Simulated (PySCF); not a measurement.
Continuum solvent and chemical shifts

Structure with atom numbers: `[C-:1]#[N+:2][CH:3]=[CH2:4]`. Hydrogens are named by the atom that carries them. Ha(C4) is cis to N2; Hb(C4) is trans to N2.

GIAO PBE0/pcSseg-1 in PySCF 2.14.0 with density-fitted response routines on one PBE0-D3(BJ)/def2-SVP conformer, non-relativistic, equivalent nuclei averaged. Solvents enter as an IEF-PCM continuum (chloroform with ε = 4.7, dichloromethane with ε = 8.9, water with ε = 78.4) around the gas-phase geometry. Shifts are referred to TMS computed in the same medium.

Gas phase, δ in ppm: C1 195.6, C4 128.9, C3 127.3, H(C3) 6.00, Ha(C4) 5.90, Hb(C4) 5.55. Dipole moment 3.39 D.

Q: How does each δ change in the continuum?

A: 
| atoms | environment | Δδ, chloroform | Δδ, dichloromethane | Δδ, water |
| --- | --- | --- | --- | --- |
| C1 | isocyanide carbon | -6.2 | -7.3 | -8.5 |
| C4 | terminal =CH2 carbon | +5.2 | +6.1 | +7.2 |
| C3 | alkene CH | +0.2 | +0.2 | +0.3 |
| H(C3) | hydrogen on an alkene CH | +0.20 | +0.24 | +0.29 |
| Ha(C4) | hydrogen on a terminal =CH2 carbon | +0.28 | +0.32 | +0.37 |
| Hb(C4) | hydrogen on a terminal =CH2 carbon | +0.39 | +0.47 | +0.55 |

Changes are relative to the gas phase. The dipole moment becomes 4.11 D in chloroform, 4.25 D in dichloromethane, 4.39 D in water.

Q: Which nuclei move most (in ppm), and what does the model miss?

A: C1 (isocyanide carbon, -8.5 ppm) in water. A continuum only polarises the solute; specific hydrogen bonds, the anisotropy of aromatic solvents and changes of geometry or conformer are outside it.

Cost: 3 timed runs behind this (PBE0/pcSseg-1 NMR shielding; inputs of 7 atoms) took 4.9 to 10 s of wall time each, on one thread of Arm Neoverse V1 (where recorded). Some hosts were shared, so the times are rough.
